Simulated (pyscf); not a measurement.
## Multi-bond step: `[OH][SiH3]` + `[OH][Hf]([OH])([OH])[Cl]` → `[OH][SiH2][O][Hf]([OH])([OH])[Cl]` + `[H][H]`

Gas phase, singlet surface, charge 0. Bonds broken: O1–H6, Hf2–O9, Si10–H12. Bonds formed: O1–Hf2, H6–H12, O9–Si10. Optimised with ωB97X-D3(BJ)/def2-SVP in PySCF.

Transition state (Å):

```xyz
14

O      0.0376    -0.0550     1.1744
Hf    -1.3094    -0.4002    -0.4111
O     -0.7079    -0.8923    -2.1691
O     -3.0294     0.4557    -0.4162
Cl    -1.8618    -2.5443     0.4840
H      0.7736     0.0840     2.1178
H     -0.5809    -1.3434    -3.0018
H     -3.9718     0.6114    -0.4491
O     -0.2463     1.5504    -0.5224
Si     0.7667     1.4943     0.9715
H     -0.2706     2.2855    -1.1418
H      1.4501     0.8383     2.4777
H      0.2378     2.6835     1.6803
H      2.1134     1.6334     0.3693
```

One imaginary mode, 1548i cm⁻¹; descent along it reached the two sides named, in the forms told below.

```json
[
 {"bond": "O1–H6", "change": "breaks", "reactant side (Å)": "0.965", "saddle": "1.205", "product side": "2.7"},
 {"bond": "Hf2–O9", "change": "breaks", "reactant side (Å)": "2.095", "saddle": "2.224", "product side": "2.414"},
 {"bond": "Si10–H12", "change": "breaks", "reactant side (Å)": "1.519", "saddle": "1.779", "product side": "3.2"},
 {"bond": "O1–Hf2", "change": "forms", "reactant side (Å)": "2.195", "saddle": "2.109", "product side": "2.024"},
 {"bond": "H6–H12", "change": "forms", "reactant side (Å)": "2.375", "saddle": "1.075", "product side": "0.761"},
 {"bond": "O9–Si10", "change": "forms", "reactant side (Å)": "2.018", "saddle": "1.806", "product side": "1.722"}
]
```

Electronic energies relative to the separated reactants (kcal/mol):

| level | barrier | reaction energy | reverse barrier |
|---|---|---|---|
| ωB97X-D3(BJ)/def2-TZVP | 7.2 | -31.8 | 39.1 |
| PBE/def2-TZVP | 10.3 | -23.1 | 33.4 |
| r²SCAN/def2-TZVP | 7.7 | -27.9 | 35.6 |
| B3LYP-D3(BJ)/def2-TZVP | 12.4 | -25.9 | 38.3 |
| PBE0-D3(BJ)/def2-TZVP | 8.8 | -25.3 | 34.1 |
| M06-2X/def2-TZVP | 9.1 | -30.5 | 39.6 |
| ωB97M-D3(BJ)/def2-TZVP | 11.9 | -25.7 | 37.6 |
| HF/def2-TZVP | 31.4 | -19.9 | 51.3 |

With ωB97M-D3(BJ)/def2-TZVP energies and thermal terms (ideal gas, 1 atm, RRHO with modes under 100 cm⁻¹ raised to 100, one conformer, R ln 2 for chiral ones without a mode under 150 cm⁻¹), in kcal/mol:

| T (K) | ΔH‡ | ΔG‡ | ΔH | ΔG |
|---|---|---|---|---|
| 298 | 10.5 | 24.0 | -27.8 | -22.8 |
| 600 | 10.6 | 37.6 | -26.9 | -18.0 |
| 900 | 11.1 | 51.0 | -26.1 | -13.8 |
| 1200 | 11.9 | 64.2 | -25.5 | -9.8 |

On the reactant side the descent ends in an adduct with a Hf–O, O–Si contact, 17.8 kcal/mol under the separated species and 25.1 kcal/mol under the saddle at ωB97X-D3(BJ)/def2-TZVP. On the product side the descent ends in a loose complex of H₂ with the ring-closed hafnium product, 1.1 kcal/mol under the separated species and 40.1 kcal/mol under the saddle at ωB97X-D3(BJ)/def2-TZVP. What is counted as formed (Hf–O, O–Si) is already present as a longer contact in the reactant adduct; forming that adduct is a step of its own. What is counted as broken (Hf–O) persists as a longer dative contact, both in the complex with H₂ and in the separated product. At the saddle there is also a short H–Si contact that neither side keeps. HO–SiH₂–O–Hf(OH)(OH)–Cl is closed into a ring by a dative Hf–O contact from the OH on silicon; the short Hf–Si distance follows from the ring and is no bond. This is the saddle that the search found; another between the same sides may lie lower. Elements past Kr carry the def2 core potentials, without spin-orbit coupling.
